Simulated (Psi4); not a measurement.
C2H3O2, doublet, at a GFN2-xTB geometry. Base run: R2SCAN/6-31G (Psi4).

Geometry (Å):
```xyz
7

C     -0.2417     0.2144     0.0046
O      0.2304     1.3155     0.0125
O     -1.2797    -0.3822     0.0073
C      1.0239    -0.9054    -0.0192
H      1.9492    -0.3454    -0.0214
H      0.8846    -1.4974     0.8762
H      0.8683    -1.4774    -0.9249
```
Charge 0, spin multiplicity 2.
Orbitals are unrestricted.
All else is at Psi4's defaults (density fitting, Cartesian functions).
Base energy -228.20072 Eh.

Variants of this job, named by their change:

| change | ΔE vs base (kcal/mol) | <S^2> | SCF cycles | dipole (D) |
|---|---|---|---|---|
| base | 0.000 | 0.756 | 10 | 2.85 |
| charge = 0; multiplicity = 4 | 143.9 | 3.761 | 10 | 2.20 |
| charge = -1; multiplicity = 1 | ___ | 0.000 | 9 | - |
| charge = 0; multiplicity = 6 | ___ | ___ | 14 | ___ |
| charge = 2; multiplicity = 2 | 714.8 | 0.819 | 12 | - |
| charge = 1; multiplicity = 3 | 256.2 | 2.012 | 10 | - |
| charge = 1; multiplicity = 1 | 256.3 | 0.000 | 10 | - |

Question: Complete the blanks.

Answer: 
- charge = -1; multiplicity = 1, ΔE vs base (kcal/mol): -49.03
- charge = 0; multiplicity = 6, ΔE vs base (kcal/mol): 383.3
- charge = 0; multiplicity = 6, <S^2>: 8.763
- charge = 0; multiplicity = 6, dipole (D): 2.14

Open shells are given as the SCF converged; they aren't shown to be the lowest states, and a large step between rows can be another state.

All states are at the same geometry, so the differences are vertical. Another spin state of an ion may lie lower. Anions depend strongly on diffuse functions, and one that lies above the neutral species isn't bound at this level. A row whose <S^2> is well above S(S+1) is a mixture of spin states.
